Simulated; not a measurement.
A run for the program: R-CCSD(T)/aug-cc-pV(T+d)Z on ClH3S (a complex), monomers drawn apart or pushed together. Files ending in .json are basis or fitting sets from the Basis Set Exchange.

Input:
```yaml
crystal:
  periodic: [false, false, false]
  atoms:
    - {symbol: Cl, position_ang: [0.55359150, 0.18615865, -0.62661449]}
    - {symbol: H, position_ang: [0.47257478, 0.34888677, 0.66053861]}
    - {symbol: S, position_ang: [0.20649106, 0.47764036, 3.99006747]}
    - {symbol: H, position_ang: [-0.92467719, -0.24665812, 3.96723499]}
    - {symbol: H, position_ang: [0.97650871, -0.61378011, 4.13341308]}
basis:
  gaussian:
    orbitals: aug-cc-pV_T+d_Z.json
magnetization: {spin_polarized: false}
correlation: {method: ccsd_t, electrons: outside_noble_gas}
scf: {lower_state_search: off}
```

**Question.** Predict the final total energy.

**Answer.** -859.2921 hartree (reference determinant -858.8259, T1 diagnostic 0.008).

**Question.** How many basis functions does it have, and what does it roughly cost on one machine?

**Answer.** 179 functions; around 40 core-seconds (rough).
